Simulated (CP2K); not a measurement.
# C2H3Al (SMILES [CH]1=[CH][AlH]1): PM3

Aim: the energy difference between two shapes of C2H3Al at PM3, from 2 runs. 

The calculation is run with CP2K 2026.2.

4 further runs of the same task are left out: 2 that didn't finish, 2 set aside as unsound or not needed.

## (1) The system as given

The species is C2H3Al (6 atoms), meant as a singlet with charge 0. SMILES: `[CH]1=[CH][AlH]1`. Geometry: a GFN2-xTB relaxation, a rough one for these elements and not checked as a minimum.

Bond lengths: C1–C2 1.401 Å, C1–Al3 1.915 Å, C2–Al3 1.918 Å, C1–H4 1.092 Å, C2–H5 1.091 Å, Al3–H6 1.559 Å. Angles: C1–C2–Al3 68.5°, C2–C1–Al3 68.7°, C1–Al3–C2 42.9°, C1–C2–H5 124.1°, Al3–C2–H5 167.4°, C2–C1–H4 124.4°, Al3–C1–H4 167.0°, C1–Al3–H6 158.6°, C2–Al3–H6 158.5°.

## (2) Energy and forces at PM3

molecule.xyz

```xyz
6

C     -0.663740    -0.508690    -0.307960
C      0.491990     0.161440    -0.729370
Al     0.194860     0.385930     1.151810
H     -1.316290    -1.085430    -0.966510
H      0.852390     0.170710    -1.759560
H      0.440790     0.876050     2.611600
```

calc.py

```python
import numpy as np
from ase.io import read
from ase.calculators.cp2k import CP2K

atoms = read("molecule.xyz")
atoms.set_cell([18.2, 18.0, 20.4])
atoms.center()
template = """
&FORCE_EVAL
  METHOD Quickstep
  &DFT
    &QS
      METHOD PM3
      EPS_DEFAULT 1.0E-10
      &SE
        &COULOMB
          CUTOFF [angstrom] 50
          RC_RANGE [angstrom] 0
        &END COULOMB
        &EXCHANGE
          CUTOFF [angstrom] 50
          RC_RANGE [angstrom] 0
        &END EXCHANGE
      &END SE
    &END QS
    &POISSON
      PERIODIC NONE
      POISSON_SOLVER ANALYTIC
    &END POISSON
    &SCF
      SCF_GUESS ATOMIC
      EPS_SCF 1.0E-07
      MAX_SCF 80
      ADDED_MOS 4
      &DIAGONALIZATION
        ALGORITHM STANDARD
      &END DIAGONALIZATION
      &MIXING
        METHOD DIRECT_P_MIXING
        ALPHA 0.4
      &END MIXING
    &END SCF
    &PRINT
      &MOMENTS
        PERIODIC F
        REFERENCE COM
        MAX_MOMENT 1
      &END MOMENTS
      &MO ON
        ENERGIES T
        OCCUPATION_NUMBERS T
        NDIGITS 6
        &EACH
          QS_SCF 0
        &END EACH
        ADD_LAST NUMERIC
      &END MO
      &HIRSHFELD OFF
      &END HIRSHFELD
    &END PRINT
  &END DFT
  &SUBSYS
  &END SUBSYS
&END FORCE_EVAL
"""
calc = CP2K(command="cp2k.psmp -s", label="gas", inp=template, basis_set=None, basis_set_file=None, potential_file=None, pseudo_potential=None, xc=None, cutoff=None, max_scf=None, charge=None, uks=False,
            force_eval_method=None, print_level="LOW", poisson_solver=None, stress_tensor=False)
atoms.calc = calc
e = atoms.get_potential_energy()
f = atoms.get_forces()
print(f"energy = {e:.6f} eV")
print("forces (eV/angstrom):")
for s, v in zip(atoms.get_chemical_symbols(), f):
    print(f"{s:2s} {v[0]:10.5f} {v[1]:10.5f} {v[2]:10.5f}")
```

Started as:

```
OMP_NUM_THREADS=1 python calc.py
```

The log of the run:

```text
energy = -329.060369 eV
forces (eV/angstrom):
C     3.78123    2.34496   -0.72832
C    -3.61057   -1.94416    1.97088
Al   -0.39456   -0.79901   -2.39776
H    -0.01834    0.16011    0.79169
H     0.29391    0.34167    0.67100
H    -0.05166   -0.10356   -0.30749
```

gas.out:

```text
CP2K| version string:                                       CP2K version 2026.2
 CP2K| Input file name                                                   gas.inp

[... 16 lines left out ...]
 *** WARNING in qs_kind_types.F:2264 :: Information provided in the input ***
[... 5 lines left out ...]
 *** WARNING in qs_kind_types.F:2264 :: Information provided in the input ***
[... 85 lines left out ...]
  *** SCF run converged in    27 steps ***
[... 9 lines left out ...]
  Heat of formation [kcal/mol]:                               104.47017207258560
[... 14 lines left out ...]
 SE_DIPOLE| Moment [a.u.]           0.10571457       0.20876866       0.62329686
[... 1 line left out ...]
 SE_DIPOLE| Derivative [a.u.]       0.00000000       0.00000000       0.00000000
[... 27 lines left out ...]
 -------------------------------------------------------------------------------
```

It took 2.1 s on 1 thread of Intel Xeon Platinum 8259CL at 2.50GHz (Skylake/Cascade Lake), shared host; peak memory 0.18 GiB.

## (3) The distorted shape at the same level

molecule.xyz

```xyz
6

C     -0.809987    -0.394524    -0.197076
C      0.563111     0.206753    -0.639262
Al     0.370706     0.360430     1.027354
H     -1.366314    -1.102297    -1.040923
H      0.984870     0.199012    -1.759498
H      0.384825     0.853266     2.646470
```

calc.py: that of step 2 with these lines changed.

```diff
@@ -5,3 +5,3 @@
 atoms = read("molecule.xyz")
-atoms.set_cell([18.2, 18.0, 20.4])
+atoms.set_cell([18.4, 18.0, 20.4])
 atoms.center()
@@ -11,2 +11,4 @@
   &DFT
+    CHARGE 0
+    MULTIPLICITY 1
     &QS
@@ -42,2 +44,3 @@
     &END SCF
+    ! extra output
     &PRINT
@@ -65,5 +68,5 @@
 """
-calc = CP2K(command="cp2k.psmp -s", label="gas", inp=template, basis_set=None, basis_set_file=None, potential_file=None, pseudo_potential=None, xc=None, cutoff=None, max_scf=None, charge=None, uks=False,
+cp2k = CP2K(command="cp2k.psmp -s", label="job", inp=template, basis_set=None, basis_set_file=None, potential_file=None, pseudo_potential=None, xc=None, cutoff=None, max_scf=None, charge=None, uks=False,
             force_eval_method=None, print_level="LOW", poisson_solver=None, stress_tensor=False)
-atoms.calc = calc
+atoms.calc = cp2k
 e = atoms.get_potential_energy()
```

Started as:

```
OMP_NUM_THREADS=1 python calc.py
```

The log of the run:

```text
energy = -327.403355 eV
forces (eV/angstrom):
C     5.90295    0.60853   -4.17218
C    -4.63562   -2.70105   -2.34437
Al   -1.47476    0.34385    2.50002
H     1.09946    2.21111    2.67019
H    -1.12167    0.04568    3.10974
H     0.22964   -0.50813   -1.76340
```

job.out:

```text
CP2K| version string:                                       CP2K version 2026.2
 CP2K| Input file name                                                   job.inp

[... 16 lines left out ...]
 *** WARNING in qs_kind_types.F:2264 :: Information provided in the input ***
[... 5 lines left out ...]
 *** WARNING in qs_kind_types.F:2264 :: Information provided in the input ***
[... 86 lines left out ...]
  *** SCF run converged in    28 steps ***
[... 9 lines left out ...]
  Heat of formation [kcal/mol]:                               142.68182529544700
[... 14 lines left out ...]
 SE_DIPOLE| Moment [a.u.]           0.10129946       0.34304130       0.81451574
[... 1 line left out ...]
 SE_DIPOLE| Derivative [a.u.]       0.00000000       0.00000000       0.00000000
[... 27 lines left out ...]
 -------------------------------------------------------------------------------
```

Run time: 2.1 s. Hardware: 1 thread of Intel Xeon Platinum 8259CL at 2.50GHz (Skylake/Cascade Lake), shared host; peak memory 0.18 GiB.

## (4) Results

At PM3:

| quantity | value |
| --- | --- |
| first shape: total energy | -12.09275 Eh |
| first shape: dipole moment | 1.69 D |
| first shape: HOMO energy | -9.99 eV |
| first shape: LUMO energy | -2.28 eV |
| first shape: HOMO–LUMO gap | 7.72 eV |
| first shape: heat of formation | 104.5 kcal/mol |
| distorted shape: total energy | -12.03185 Eh |
| distorted shape: dipole moment | 2.26 D |
| distorted shape: HOMO energy | -10.54 eV |
| distorted shape: LUMO energy | -1.84 eV |
| distorted shape: HOMO–LUMO gap | 8.70 eV |
| distorted shape: heat of formation | 142.7 kcal/mol |
| energy change with the atoms displaced | 1.657 eV |

With the atoms displaced the energy rises by 1.66 eV (160 kJ/mol). The first shape isn't relaxed at this level, so the change isn't measured from a minimum.
